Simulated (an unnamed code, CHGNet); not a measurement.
For InPS4 (I-4, No. 82), the machine-learned potential CHGNet 0.3.0 (trained on PBE and PBE+U data) gives:

```
Quantity               Value
-------------------  -------
lattice parameter a  5.677 Å
c axis length        9.401 Å
```

Task: What does PBEsol (unnamed code, PAW) give for the same quantities?

Result: 
- lattice constant a: 5.660 Å (falls by 0.3 %)
- lattice parameter c: 8.951 Å (drops by 4.8 %)

Changes are worked out from the printed values.

Unless a cell is named, each level is at its own relaxed cell (CHGNet 0.3.0 25.25, PBEsol 23.89 Å³/atom).

The unnamed code's density-functional and Hartree–Fock values are scalar-relativistic unless marked +SOC, with PAW data made under PBE.
